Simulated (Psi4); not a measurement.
# C2H4F− (SMILES C[CH-]F): CCSD(T)/6-31G(d) (density fitting with cc-pvdz-jkfit, spherical functions, sweep point 2)

What is the vertical ionisation energy of C2H4F− at CCSD(T)/6-31G* (density fitting with cc-pvdz-jkfit, spherical functions, sweep point 2)? 

The results are computed with Psi4 1.11.

2 further runs of the same task are left out: 2 set aside as unsound or not needed.

## (1) The molecule

C2H4F−: 7 atoms, total charge -1, spin state singlet. As SMILES, `C[CH-]F`. The coordinates come from a GFN2-xTB relaxation.

Bond lengths: C1–C2 1.534 Å, C2–F3 1.512 Å, C1–H4 1.112 Å, C1–H5 1.097 Å, C1–H6 1.097 Å, C2–H7 1.137 Å. Angles: C1–C2–F3 104.2°, C1–C2–H7 105.5°, F3–C2–H7 100.0°, C2–C1–H4 116.8°, C2–C1–H5 108.1°, C2–C1–H6 110.3°, H4–C1–H5 107.2°, H4–C1–H6 106.6°, H5–C1–H6 107.5°.

## (2) The energy at CCSD(T)/6-31G(d) (density fitting with cc-pvdz-jkfit, spherical functions, sweep point 2)

calc.inp reads:

```
memory 1600 mb

molecule mol {
  -1 1
  C     -0.93171057     0.68084943    -0.17357134
  C      1.83118241    -0.08934625     0.24328334
  F      1.69701185    -2.11443346     2.25489680
  H     -2.28940320    -0.86377491    -0.60803828
  H     -0.99669825     2.01681021    -1.75833347
  H     -1.66411172     1.66089919     1.50072600
  H      2.35374837    -1.29100420    -1.45896305
  units bohr
  symmetry c1
}

set globals {
  basis           6-31G*
  reference       rhf
  puream          true
  scf_type        df
  num_frozen_docc 3
  df_basis_scf    cc-pvdz-jkfit
}

result, w = energy('ccsd(t)', return_wfn=True)
```

Started as:

```
$ psi4 -n 1 calc.inp calc.out
```

calc.out, cut to the lines that bear on the results:

```text
[...]
  Running in c1 symmetry.
[...]
  Nuclear repulsion =   69.247302834738335
[...]
  Multiplicity = 1
[...]
  Nalpha       = 13
  Nbeta        = 13
[...]
    Number of basis functions: 50
[...]
   @DF-RHF iter   1:  -177.27111076353302   -9.38030e-01   8.17529e-03 ADIIS/DIIS
[...]
   @DF-RHF iter  12:  -177.36939057284164   -1.50635e-12   4.31088e-09 DIIS
[...]
    Orbital Energies [Eh]
    ---------------------
    Doubly Occupied:
       1A    -25.956079     2A    -10.997549     3A    -10.968743
       4A     -1.241927     5A     -0.755370     6A     -0.541717
       7A     -0.379052     8A     -0.357778     9A     -0.338779
      10A     -0.316689    11A     -0.284915    12A     -0.210224
      13A     -0.029533
[...]
  @DF-RHF Final Energy:  -177.36939057284164
   => Energetics <=
    Nuclear Repulsion Energy =             69.2473028347383348
    One-Electron Energy =                -388.4766793569249330
    Two-Electron Energy =                 141.8599859493449742
    Total Energy =                       -177.3693905728416382
[...]
 Multipole Moments:
 ------------------------------------------------------------------------------------
     Multipole            Electronic (a.u.)      Nuclear  (a.u.)        Total (a.u.)
 ------------------------------------------------------------------------------------
 L = 1.  Multiply by 2.5417464519 to convert [e a0] to [Debye]
 Dipole X            :          2.5573479           -3.4115633           -0.8542155
 Dipole Y            :         -2.9860678            2.8069711           -0.1790967
 Dipole Z            :          3.4685716           -3.5841157           -0.1155440
 Magnitude           :                                                    0.8804034
[...]
      * MP2 total energy                      = -177.800815907698592
[...]
      * CCSD total energy                     = -177.830723140445428
[...]
      * CCSD(T) total energy                  = -177.841696132825660
[...]
```

It took 9 s on 1 thread of Intel Xeon Platinum 8488C (Sapphire Rapids), shared host; peak memory 0.23 GiB.

## (3) Doublet neutral C2H4F, same level

job.in reads:

```
memory 1600 mb

molecule geom {
  0 2
  C     -0.93171057     0.68084943    -0.17357134
  C      1.83118241    -0.08934625     0.24328334
  F      1.69701185    -2.11443346     2.25489680
  H     -2.28940320    -0.86377491    -0.60803828
  H     -0.99669825     2.01681021    -1.75833347
  H     -1.66411172     1.66089919     1.50072600
  H      2.35374837    -1.29100420    -1.45896305
  units bohr
  symmetry c1
}

set {
  basis           6-31G*
  reference       uhf
  puream          true
  scf_type        df
  num_frozen_docc 3
  df_basis_scf    cc-pvdz-jkfit
  maxiter         150
}

energy('ccsd(t)')
```

Started as:

```
$ psi4 job.in job.out -n 1
```

job.out, cut to the lines that bear on the results:

```text
[...]
  Running in c1 symmetry.
[...]
  Nuclear repulsion =   69.247302834738335
[...]
  Multiplicity = 2
[...]
  Nalpha       = 13
  Nbeta        = 12
[...]
    Number of basis functions: 50
[...]
   @DF-UHF iter   1:  -177.33111507073349   -9.98034e-01   6.99346e-03 DIIS/ADIIS
[...]
   @DF-UHF iter  16:  -177.40528735355045   -1.81899e-12   9.10464e-09 DIIS
[...]
   @S^2 Observed:                7.566088768E-01
[...]
    Orbital Energies [Eh]
    ---------------------
    Alpha Occupied:
       1A    -26.254145     2A    -11.358280     3A    -11.241545
       4A     -1.530187     5A     -1.038698     6A     -0.849097
       7A     -0.669773     8A     -0.644378     9A     -0.620367
      10A     -0.576279    11A     -0.541462    12A     -0.507945
      13A     -0.448966
    Alpha Virtual:
      14A      0.234041    15A      0.247072    16A      0.285564
      17A      0.310486    18A      0.317137    19A      0.376743
      20A      0.694161    21A      0.716582    22A      0.751078
      23A      0.791059    24A      0.802047    25A      0.891509
[...]
  @DF-UHF Final Energy:  -177.40528735355045
   => Energetics <=
    Nuclear Repulsion Energy =             69.2473028347383348
    One-Electron Energy =                -381.4115858867550060
    Two-Electron Energy =                 134.7589956984662365
    Total Energy =                       -177.4052873535504489
  UHF NO Occupations:
  HONO-2 :   11  A 1.9990706
  HONO-1 :   12  A 1.9989189
[...]
 Multipole Moments:
 ------------------------------------------------------------------------------------
     Multipole            Electronic (a.u.)      Nuclear  (a.u.)        Total (a.u.)
 ------------------------------------------------------------------------------------
 L = 1.  Multiply by 2.5417464519 to convert [e a0] to [Debye]
 Dipole X            :          3.1360020           -3.4115633           -0.2755613
 Dipole Y            :         -2.2691632            2.8069711            0.5378079
 Dipole Z            :          2.8084769           -3.5841157           -0.7756387
 Magnitude           :                                                    0.9832532
[...]
      * MP2 total energy                      = -177.815676044571632
[...]
      * CCSD total energy                     = -177.846015392697410
[...]
      * CCSD(T) total energy                     = -177.856942618681472
[...]
```

Wall time 17 s (1 thread of Intel Xeon Platinum 8488C (Sapphire Rapids), shared host); peak memory 0.23 GiB.

## (4) Outcome

Level: CCSD(T)/6-31G* (density fitting with cc-pvdz-jkfit, spherical functions, sweep point 2), 3 core orbitals frozen.

| quantity | value |
| --- | --- |
| singlet C2H4F−: total energy | -177.84170 Eh |
| singlet C2H4F−: HOMO energy (Hartree–Fock orbitals) | -0.80 eV |
| singlet C2H4F−: LUMO energy (Hartree–Fock orbitals) | 12.27 eV |
| singlet C2H4F−: HOMO–LUMO gap (to an unbound level, set by the basis) | 13.07 eV |
| singlet C2H4F−: correlation energy (3 core orbitals frozen) | -472.2 mEh |
| singlet C2H4F−: (T) correction | -10.97 mEh |
| singlet C2H4F−: T1 diagnostic | 0.011 |
| doublet neutral C2H4F: total energy | -177.85694 Eh |
| doublet neutral C2H4F: HOMO energy (Hartree–Fock orbitals) (highest over α and β) | -12.22 eV |
| doublet neutral C2H4F: LUMO energy (Hartree–Fock orbitals) (lowest over α and β) | 2.56 eV |
| doublet neutral C2H4F: correlation energy (3 core orbitals frozen) | -451.6 mEh |
| doublet neutral C2H4F: (T) correction | -10.93 mEh |
| doublet neutral C2H4F: ⟨S²⟩ of the reference determinant | 0.757 |
| doublet neutral C2H4F: T1 diagnostic | 0.024 |
| vertical detachment energy (to the doublet neutral) | -0.415 eV |

The species is unbound against losing an electron at this level, by 0.41 eV (−9.6 kcal/mol); missing correlation or diffuse functions can give that sign where the real anion is bound. The triples (singlet C2H4F−) make up 2.3 % of the correlation energy. The triples (doublet neutral C2H4F) make up 2.4 % of the correlation energy.
